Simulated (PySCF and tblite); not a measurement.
The numbers below are computed, except where a source is named.
System: trimethylhydrazine, C₃H₁₀N₂, numbered as in [CH3:1][NH:2][N:3]([CH3:4])[CH3:5].

Motion: pyramidal inversion at N3. GFN2-xTB gives an electronic barrier of 6.2 kcal/mol and a reaction energy of 0.6 kcal/mol.

PBE0/pcSseg-1 + D3(BJ) on PBE0-D3(BJ)/def2-SVP geometries gives 7.2 kcal/mol and k(298 K) = 2.1×10⁸ s⁻¹.

What does OPBE/pcSseg-1 + D3(BJ) give on PBE0-D3(BJ)/def2-SVP geometries?

A barrier of 7.0 kcal/mol, 0.2 below the first DFT barrier (from unrounded values), a reaction energy of 2.0 kcal/mol and, with GFN2-xTB thermal terms, ΔG‡(298 K) = 5.8 kcal/mol and k = 3.2×10⁸ s⁻¹ (1 equivalent path).

Programs: tblite and PySCF.

Run time: the run behind this (15 atoms in its input) took 4 min of wall time on one thread of Arm Neoverse V2, with a peak memory of 0.67 GiB. The host was shared with other jobs.
